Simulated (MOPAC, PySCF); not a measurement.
Scan of HF₂, doublet: collinear F-H-F surface. Scanned: F-H distance and H-F distance.

- UHF/aug-cc-pVDZ (PySCF)
- B3LYP = unrestricted B3LYP/aug-cc-pVDZ run with PySCF
- PBE = unrestricted PBE/aug-cc-pVDZ (PySCF)
- MP2 on UHF/aug-cc-pVDZ, 2 core orbitals frozen (PySCF)
- CCSD on UHF/aug-cc-pVDZ, 2 core orbitals frozen (PySCF)
- CCSD(T) on UHF/aug-cc-pVDZ, 2 core orbitals frozen (PySCF)
- AM1, unrestricted, heats of formation (MOPAC)
- PM6, unrestricted, heats of formation (MOPAC)

Energies in kJ/mol at chosen points (x: F-H distance (Å); y: H-F distance (Å)), relative to x = 0.99, y = 2.67:

```
method   (2.67, 1.70)  (1.27, 1.52)  (1.27, 0.85)  (1.27, 1.17)  (2.25, 1.52)  (1.27, 1.38)  (1.08, 0.99)
-------  ------------  ------------  ------------  ------------  ------------  ------------  ------------
UHF             358.1         359.7          85.6         146.9         327.2         275.5         157.5
B3LYP           393.0         120.3          72.7          50.9         297.0          99.3          52.0
PBE             356.5          53.3          44.6         -14.7         254.5          26.8          11.2
MP2             500.5         298.2          96.5         116.2         409.2         224.2         147.2
CCSD            405.6         317.3          94.2         120.3         304.8         228.9         139.3
CCSD(T)         394.3         288.9          93.7         114.6         297.7         210.3         133.5
AM1             451.4         213.6          49.2         165.6         364.9         213.3          97.4
PM6             435.1         149.4          99.5          65.4         328.0         128.2          42.3
```
